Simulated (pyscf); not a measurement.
Structures and frequencies: ωB97X-D3(BJ)/def2-SVP in PySCF.

### Question
Estimate by transition-state theory the rate constant of `[Cl][SiH]=[Se]` + `[H][H]` -> `[SiH2]=[Se]` + `[ClH]` (singlet surface; Cl–Si, H–H broken, H–Si, Cl–H formed) at 600 K, with ωB97M-D3(BJ)/def2-TZVP energies (ideal gas, 1 atm, RRHO with modes under 100 cm⁻¹ raised to 100, one conformer, R ln 2 for chiral ones without a mode under 150 cm⁻¹; no tunnelling).

### Answer
The electronic barrier is 35.5 kcal/mol and the thermal terms add +18.4, so ΔG‡ = 53.9 kcal/mol. With k_BT/h = 1.25e+13 s⁻¹ and RT = 1.192 kcal/mol, and a volume of 8.18e-20 cm³ per molecule at 1 atm, k = 2.4e-26 cm³ molecule⁻¹ s⁻¹. Wigner's tunnelling factor for 1159i cm⁻¹ would be 1.32. A shift of 1 kcal/mol in the barrier changes k by a factor 2.3. On the product side the descent ends in a complex, 6.5 kcal/mol under the separated species and 20.6 kcal/mol under the saddle at ωB97X-D3(BJ)/def2-TZVP. This is the saddle that the search found; another between the same sides may lie lower. Elements up to Kr have no core potential and no relativistic terms here.
